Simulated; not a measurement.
Compare A (`NC=C=O`) with its isomer B (`N=CC=O`).

Gas-phase electronic energies from the program, PBE0-D4/def2-TZVP geometries. CCSD(T)/CBS is the MP2 limit (def2-TZVPP, def2-QZVPP) plus CCSD(T) − MP2 in def2-TZVPP, frozen cores. Functionals use def2-TZVPP. B3LYP here is the variant with VWN-RPA as its local correlation; programs differ in this. One conformer a species, not always the lowest.

Question: Which isomer does CCSD(T)/CBS put lower? Give the gap. (Estimate.)

Answer: Computed: B, by 6.7 kcal/mol.

Question: Give E(B) − E(A) in kcal/mol with HF/def2-TZVPP, CCSD/def2-TZVPP, LDA (SPW92), B2PLYP, ωB97M-V, B3LYP-D4, B3LYP. (An estimate is asked.)

Answer: The calculation gave: HF/def2-TZVPP -7.3, CCSD/def2-TZVPP -7.4, LDA (SPW92) 1.1, B2PLYP -4.8, ωB97M-V -4.4, B3LYP-D4 -4.1, B3LYP -3.9. The order is the other way round with LDA (SPW92).

Question: Does the order hold for the free energy at 298.15 K (harmonic terms from PBE0-D4)? (An estimate is asked.)

Answer: Computed: Yes: G(B) − G(A) = -6.5 kcal/mol, for one conformer each.

Largest T1 diagnostic: 0.015.

Leaving LDA and LC-ωPBE aside and taking each functional with its dispersion term where it has one, the values, not all of them listed here, spread over 3.0 kcal/mol, from ωB97X-V to PBE-D4. LDA lies +3.1 kcal/mol from PBE without D4. At CCSD(T), def2-SVP lies −3.8 kcal/mol from the extrapolated value and def2-TZVPP −0.8 kcal/mol.

Wall-clock times of runs on species here (7 atoms): CCSD(T)/def2-SVP single point (2 runs), 1.3 to 1.4 s each; B3LYP-D4/def2-TZVPP single point (2 runs), 1.9 s each; wB97M-V/def2-TZVPP single point (2 runs), 5.5 to 6 s each; PBE0-D4/def2-TZVP vibrational analysis (2 runs), 47 to 49 s each. They ran on 2 threads of Arm Neoverse V2. The hosts were shared with other jobs. The program was a development build.
